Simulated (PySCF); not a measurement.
Identify the unknown among the candidates.

All candidates are C6H10.

| technique | computed result |
| --- | --- |
| Polarisability | 72.2 au [CAM-B3LYP/def2-SVPD] |
| Triplet | lowest triplet excitation (Tamm–Dancoff): 4.21 eV [TDA CAM-B3LYP/def2-SVPD] |
| 13C NMR | chemical shifts (computed TMS as zero) by class: 159.3 (1 C), 112.5 (1 C), 36.6 (2 C), 24.8 (1 C), 23.2 (1 C) ppm [GIAO HF/pcSseg-2] |
| Couplings | largest of the computed one-bond spin–spin couplings (means over like bonds): 13C–1H +166.7 (×2), 13C–1H +144.1 (×2), 13C–1H +138.6, 13C–1H +136.9 (×2), 13C–1H +131.3 (×3), 13C–13C +80.5, 13C–13C +38.4, 13C–13C +35.9 (×2) Hz [B3LYP/pcJ-1, spin–dipole term left out] |
| UV, first state | lowest singlet excitation: 6.84 eV (181 nm, f = 0.228) [TDDFT CAM-B3LYP/def2-SVPD] |
| Valence photoelectron | vertical ionisation energy: 9.15 eV [ΔSCF CAM-B3LYP/def2-SVPD] |
| Dipole | 0.69 D [CAM-B3LYP/def2-SVPD] |
| Rotational structure | rotational constants A, B, C: 9.406, 2.362, 2.042 GHz [PBE0-D3(BJ)/def2-SVP] |

Electronic properties: PySCF, gas phase, density fitting. Levels stand in brackets. The structure is a single PBE0-D3(BJ)/def2-SVP conformer in the gas phase; no vibrational or solvent corrections. NMR classes are plain means over equivalent atoms (diastereotopic ones count apart unless rotation or inversion swaps them), as if these changed places fast.

Task: Which candidate is it?
A. `C=C1CC(C)C1`
B. `C=CC1CCC1`
C. `C1CC1C1CC1`
D. `C1C[C@H]2C[C@@H]1C2`

Result: A. It is `C=C1CC(C)C1`. Numbering: `[CH2:1]=[C:2]1[CH2:3][CH:4]([CH3:5])[CH2:6]1`. Its formula, C6H10, gives 2 degrees of unsaturation: 1 ring and 1 π bond in the structure found. 6 carbons fall into 5 classes; from least to most shielded: fully substituted alkene carbon [C2] (159.3 ppm), terminal =CH2 carbon [C1] (112.5 ppm), allylic carbon [C3/C6] (36.6 ppm, 2 C), four-membered-ring carbon [C4] (24.8 ppm), methyl carbon [C5] (23.2 ppm). The couplings run between: +166.7 Hz, terminal =CH2 carbon [C1] and its hydrogen (with 1 like pair); +144.1 Hz, allylic carbon [C3] and its hydrogen (with 1 like pair); +138.6 Hz, four-membered-ring carbon [C4] and its hydrogen; +136.9 Hz, allylic carbon [C3] and its hydrogen (with 1 like pair); +131.3 Hz, methyl carbon [C5] and its hydrogen (with 2 like pairs); +80.5 Hz, terminal =CH2 carbon [C1] and fully substituted alkene carbon [C2]; +38.4 Hz, four-membered-ring carbon [C4] and methyl carbon [C5]; +35.9 Hz, fully substituted alkene carbon [C2] and allylic carbon [C3] (with 1 like pair). The first electron is taken from the HOMO, whose largest Löwdin shares are 0.38 on the terminal =CH2 carbon, 0.32 on the fully substituted alkene carbon and 0.06 on each of 2 atoms of one kind (allylic carbon). The optimised geometry has point group Cs and is an asymmetric top.

The others, at the same levels:
- `C=CC1CCC1` fails: its computed lowest singlet excitation is 7.20 eV (172 nm, f = 0.532) (against 6.84 eV), vertical ionisation energy is 9.41 eV (against 9.15 eV) and dipole moment is 0.36 D (against 0.69 D).
- `C1C[C@H]2C[C@@H]1C2` fails: its computed lowest singlet excitation is 8.40 eV (148 nm, f = 0.000) (against 6.84 eV), vertical ionisation energy is 10.72 eV (against 9.15 eV) and lowest triplet excitation (Tamm–Dancoff) is 8.21 eV (against 4.21 eV).
- `C1CC1C1CC1` fails: its computed lowest singlet excitation is 7.36 eV (169 nm, f = 0.003) (against 6.84 eV), vertical ionisation energy is 9.37 eV (against 9.15 eV) and lowest triplet excitation (Tamm–Dancoff) is 7.23 eV (against 4.21 eV).

Each candidate is one conformer, not necessarily the lowest. Dipoles, sizes and rotational constants follow the conformer. The torsions of the flexible species, by atom-mapped SMILES:
- `[CH2:1]=[CH:2][CH:3]1[CH2:4][CH2:5][CH2:6]1`: C1–C2–C3–C4 -128°
- `[CH2:1]1[CH2:2][CH:3]1[CH:4]1[CH2:5][CH2:6]1`: C2–C3–C4–C5 109°

The conformers of `C1C[C@H]2C[C@@H]1C2` aren't listed.

Wall times with 16 atoms in the input: HF/pcSseg-2 NMR shielding, 45 s; B3LYP/pcJ-1 indirect spin-spin coupling, 56 s; PBE0-D3(BJ)/def2-SVP geometry optimisation, 57 s; TDDFT CAM-B3LYP/def2-SVPD (4 runs), 62 s to 2.5 min each. They ran on one thread of Arm Neoverse V1 (where recorded). Each time covers all that its run computed. Some hosts were shared with other jobs, which can slow a run.
